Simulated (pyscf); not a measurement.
HF + F–Si:–F [singlet] → F–SiH(F)–F, an insertion (singlet surface; F–H broken, F–Si, H–Si formed). Optimised with ωB97X-D3(BJ)/def2-SVP in PySCF. MP2 and CC: frozen core, UHF for open shells. ΔMP2 is the change of the MP2 total energy from the triple- to the quadruple-zeta basis. Energies in kJ/mol from the separated reactants.

Small-basis levels: PySCF, no dispersion term, spherical d functions. AM1 to PM7: differences of heats of formation from MOPAC. 

```tsv
level	barrier	reaction energy
MP2/6-31G*	60.9	-336.0
BP86/6-31G*	13.5	-312.0
PBE/6-31G*	3.2	-319.1
M06-2X/6-31G*	51.7	-337.4
PBE/def2-SVP	21.6	-284.3
AM1	162.3	-243.8
PM6	33.2	-367.4
CCSD(T)/def2-TZVPP + ΔMP2(QZVPP)	88.6	-298.0
```

Against the last row the barrier runs from -85.4 (PBE/6-31G*) to +73.6 kJ/mol (AM1); MP2/6-31G* happens to lie closest here (27.7 kJ/mol apart). CCSD(T)/def2-TZVPP + ΔMP2(QZVPP) has limits of its own. The same reactants can also swap fluorine atoms over a lower saddle, which only gives back F–Si:–F [singlet] + HF (barrier +32.9 kJ/mol at ωB97M-D3(BJ), against +82.5 kJ/mol here). This is the saddle that the search found; another between the same sides may lie lower. The CCSD(T) − MP2 part came from the unnamed code, without density fitting, on the same reference.
